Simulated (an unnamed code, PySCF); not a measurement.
Species: C$_{3}$H$_{7}$N (charge 0, singlet). SMILES: C1C(N)C1
Coordinates optimised at B3LYP-D3(BJ)/def2-TZVP (unnamed code):
```xyz
11

C     -0.8497    -0.8470     0.0764
C     -1.0015     0.6153    -0.2526
C      0.2265     0.1266     0.4582
N      1.4480     0.0820    -0.3035
H     -0.6250    -1.5170    -0.7419
H     -1.4652    -1.2665     0.8604
H     -1.7210     1.1983     0.3059
H     -0.8762     0.9048    -1.2868
H      0.2917     0.3716     1.5171
H      1.9213     0.9779    -0.2898
H      2.0862    -0.6120     0.0679
```

PBE beside other levels, property by property. Valence correlation only, unless marked. Open shells are spin-unrestricted. No spin-orbit coupling. Non-relativistic. Basis-set limits of correlation are two-point, X^-3; Hartree-Fock from the larger set. [CCSD(T)-MP2]/basis is that difference in the basis named. Rows marked 298 K are enthalpies with B3LYP-D3(BJ) harmonic zero-point and thermal terms from PySCF. Enthalpies of formation rest on the atoms' values in the G2/97 table (older ones for B and Si), with no core term in the frozen-core levels. The coupled-cluster column (unnamed code) is a level with limits of its own: (a) RI-MP2/CBS(aug-cc-pVTZ,aug-cc-pVQZ)+[CCSD(T)-MP2]/aug-cc-pVTZ; (b) RI-MP2/CBS(cc-pVTZ,cc-pVQZ)+[CCSD(T)-MP2]/cc-pVTZ.

| property | PBE/def2-TZVPD (unnamed code) | r2SCAN-D4/def2-TZVPD (unnamed code + dftd4) | B2PLYP-D3(BJ)/def2-TZVPD (unnamed code + dftd3) | CCSD(T)/cc-pVTZ (unnamed code) | coupled cluster | measured |
|---|---|---|---|---|---|---|
| C-H bond dissociation enthalpy, 298 K, to NC1[CH]C1 + H atom (kcal/mol) | 104.5 | 103.7 | 107.4 | 109.2 | 110.6 (b) | - |
| enthalpy of formation at 298 K by atomisation (kcal/mol) | -3.9 | 19.2 | 28.3 | 46.4 | 19.5 (a) | 18.4 |
| C-N bond dissociation enthalpy, 298 K, to [CH]1CC1 + [NH2] (NH2) (kcal/mol) | 93.0 | 87.1 | 92.6 | 93.6 | 96.3 (b) | - |

Measured values: CRC Handbook, as tabulated in the package chemicals; they hold spin-orbit effects, and any other conformers, which all levels lack, and core correlation, which the frozen-core levels lack. This is an older compilation, not checked against later work.

As the rows show:
- C-H bond dissociation enthalpy, 298 K, to NC1[CH]C1 + H atom: PBE lies 6.1 kcal/mol below coupled cluster.
- enthalpy of formation at 298 K by atomisation: PBE lies 22.3 kcal/mol below the measured value.
- C-N bond dissociation enthalpy, 298 K, to [CH]1CC1 + [NH2] (NH2): PBE lies 3.3 kcal/mol below coupled cluster.
